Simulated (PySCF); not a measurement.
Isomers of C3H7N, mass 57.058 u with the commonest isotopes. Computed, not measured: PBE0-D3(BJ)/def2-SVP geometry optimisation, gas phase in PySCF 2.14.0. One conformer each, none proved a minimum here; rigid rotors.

Question: Order these by rotational constant C, largest first.
A. 2-methylaziridine, `C[C@@H]1CN1`
B. `[CH2:1]=[N:2][CH2:3][CH3:4]` with C1–N2–C3–C4 -122°
C. `[H]/[N:4]=[CH:3]\[CH2:2][CH3:1]` with C1–C2–C3–N4 122°

Answer: A (5851 MHz), B (4457 MHz), C (4136 MHz).

Question: Order these by rotational constant B, smallest first.
A. `[H]/[N:4]=[CH:3]\[CH2:2][CH3:1]` with C1–C2–C3–N4 122°
B. 2-methylaziridine, `C[C@@H]1CN1`
C. `[CH2:1]=[N:2][CH2:3][CH3:4]` with C1–N2–C3–C4 -122°

Answer: A (4259 MHz), C (4590 MHz), B (6570 MHz).

Question: Order these by rotational constant A, smallest first.
A. 2-methylaziridine (`C[C@@H]1CN1`)
B. `[H]/[N:4]=[CH:3]\[CH2:2][CH3:1]` with C1–C2–C3–N4 122°
C. `[CH2:1]=[N:2][CH2:3][CH3:4]` with C1–N2–C3–C4 -122°
D. `[NH2:1][CH:2]1[CH2:3][CH2:4]1` with H–N1–C2–C3 26° and 144° (cyclopropylamine)

Answer: D (16334 MHz), A (17003 MHz), B (24129 MHz), C (24847 MHz).

| SMILES | point group | Ia (u·Å²) | Ib (u·Å²) | Ic (u·Å²) | κ | μa (D) | μb (D) | μc (D) |
| --- | --- | --- | --- | --- | --- | --- | --- | --- |
| C=NCC | C1 | 20.34 | 110.11 | 113.39 | -0.99 | 0.01 | 0.78 | 1.09 |
| C[C@@H]1CN1 | C1 | 29.72 | 76.93 | 86.37 | -0.87 | 1.28 | 0.86 | 0.92 |
| NC1CC1 | – | 30.94 | 76.11 | 87.07 | -0.84 | 0.34 | 0.87 | 0.70 |
| [H]/N=C\CC | C1 | 20.94 | 118.66 | 122.20 | -0.99 | 2.28 | 1.00 | 0.09 |

Time and hardware: 4 timed runs behind this (PBE0-D3(BJ)/def2-SVP geometry optimisation; inputs of 11 atoms) took 9.1 to 25 s of wall time each, on one thread of Arm Neoverse V1 or Intel Xeon Platinum 8488C (where recorded). Some hosts were shared with other jobs, which can slow a run.
